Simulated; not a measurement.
**Diamond-structure Si: surface energy of the (111) face by level of theory**

No measured value is used here.

Put these levels in order of the surface energy of the (111) face that they give for diamond-structure Si, smallest first: HSE06, PBE, r²SCAN.

PBE (1.57 J/m²), r²SCAN (1.77 J/m²), HSE06 (1.88 J/m²)

Computed faces are unreconstructed (1×1), which leaves half-filled dangling bonds; no magnetic order was set on them, and spin polarisation could lower the values, HSE06's most. Values are at the level's own relaxed cell; HSE06 at the r²SCAN cell. The program's density-functional and Hartree–Fock values are scalar-relativistic unless marked +SOC, with PAW data made under PBE.
